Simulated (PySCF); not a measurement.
# How exact exchange moves a shielding

Molecule: `O(C=C)C=O`, C3H4O2.

Molfile (atoms numbered from 1):
```
C3H4O2
     RDKit          3D

  9  8  0  0  0  0  0  0  0  0999 V2000
   -1.6875    0.4814    0.1997 C   0  0  0  0  0  0  0  0  0  0  0  0
   -0.5313   -0.1719    0.1700 C   0  0  0  0  0  0  0  0  0  0  0  0
    0.6466    0.4990    0.3850 O   0  0  0  0  0  0  0  0  0  0  0  0
    1.7968   -0.1954    0.3326 C   0  0  0  0  0  0  0  0  0  0  0  0
    1.8975   -1.3658    0.1213 O   0  0  0  0  0  0  0  0  0  0  0  0
   -1.7263    1.5558    0.3912 H   0  0  0  0  0  0  0  0  0  0  0  0
   -2.6178   -0.0614    0.0309 H   0  0  0  0  0  0  0  0  0  0  0  0
   -0.4166   -1.2425   -0.0159 H   0  0  0  0  0  0  0  0  0  0  0  0
    2.6385    0.5007    0.5213 H   0  0  0  0  0  0  0  0  0  0  0  0
  1  2  2  0
  2  3  1  0
  3  4  1  0
  4  5  2  0
  1  6  1  0
  1  7  1  0
  2  8  1  0
  4  9  1  0
M  END
```

GIAO shieldings (ppm, equivalent atoms averaged) in PySCF on the PBE0-D3(BJ)/def2-SVP geometry, basis pcSseg-2, gas phase, non-relativistic:

| functional | exact exchange (%) | σ(O3) |
| --- | --- | --- |
| BLYP | 0 | 39.9 |
| BP86 | 0 | 44.4 |
| PBE | 0 | 42.8 |
| B3LYP | 20 | 57.5 |
| mPW1PW91 | 25 | 64.4 |
| BHandHLYP | 50 | 82.7 |
| HF | 100 | 121.7 |

Q: Fit each shielding as a line in the percentage of exact exchange.

A: σ(O3) = 42.6 + 0.80 x (rms 1.5 ppm). The functionals also differ in their semilocal parts, which the line can't hold; Hartree–Fock has no correlation at all.

Q: What does the line predict for PBE0 (25 %), and what does the run give?

A: σ(O3): 62.6 predicted, 64.4 computed ppm.

Run times: 8 timed runs behind this (inputs of 9 atoms) took 8.8 to 24 s of wall time each (median 19 s), on one thread (processor not recorded). Among them: HF/pcSseg-2 NMR shielding, 8.8 s; PBE0/pcSseg-2 NMR shielding, 17 s; mPW1PW91/pcSseg-2 NMR shielding, 17 s; BHandHLYP/pcSseg-2 NMR shielding, 21 s; BP86/pcSseg-2 NMR shielding, 24 s; PBE/pcSseg-2 NMR shielding, 24 s. Each time covers all that its run computed.
